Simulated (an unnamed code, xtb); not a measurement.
Pulling on the S1–H2 bond in H2S (SMILES S) (multiplicity 1 held, fragments rigid). Energies count from the point at 1.343 Å.
Geometry at that point (charge 0, multiplicity 1):
```xyz
3

S      0.000     0.103     0.000
H     -0.967    -0.828     0.000
H      0.973    -0.821     0.000
```

Restricted levels (R-, RO-) in cc, def2 and unpolarised 6-31G sets keep to the state of the molecule at rest. Unrestricted levels (U-) break spin symmetry where that is lower. Active spaces are followed from a long bond inwards. Full CI gives the lowest state of the spin. Levels need not reach the same state.

Correlated levels freeze the cores.

The values were computed with the unnamed code with Gaussian orbitals; xtb for the GFN methods. Each number belongs to the level named beside it. The GFN methods have no spin term and hold the electronic entropy of 300 K.

Energies in eV.

```
R (Å)  GFN2-xTB  R-HF/6-31G  U-HF/6-31G  CASSCF(4,3)/6-31G  FIC-MRCISD+Q on CASSCF(4,3)/6-31G  FCI/6-31G
-----  --------  ----------  ----------  -----------------  ---------------------------------  ---------
1.074      1.31        1.76        1.76               1.91                               1.94       1.94
1.208      0.20        0.36        0.36               0.45                               0.46       0.46
1.343      0.00        0.00        0.00               0.00                               0.00       0.00
1.477      0.18        0.16        0.16               0.05                               0.05       0.05
1.611      0.53        0.56        0.56               0.33                               0.34       0.34
1.813      1.16        1.36        1.35               0.89                               0.92       0.92
2.014      1.82        2.22        1.87               1.46                               1.51       1.51
2.350      2.78        3.56        2.22               2.20                               2.28       2.28
2.685      3.49        4.70        2.34               2.62                               2.73       2.73
3.088      3.96        5.78        2.39               2.85                               2.97       2.97
3.625      4.21        6.80        2.41               2.93                               3.06       3.07
4.296      4.27        7.59        2.41               2.95                               3.08       3.09
```

Doubts at one or more of the structures used: a restricted determinant that unrestricted orbitals would lower (R-HF/6-31G); a spin-contaminated determinant (U-HF/6-31G); active orbitals that take no part (CASSCF(4,3)/6-31G, FIC-MRCISD+Q on CASSCF(4,3)/6-31G).
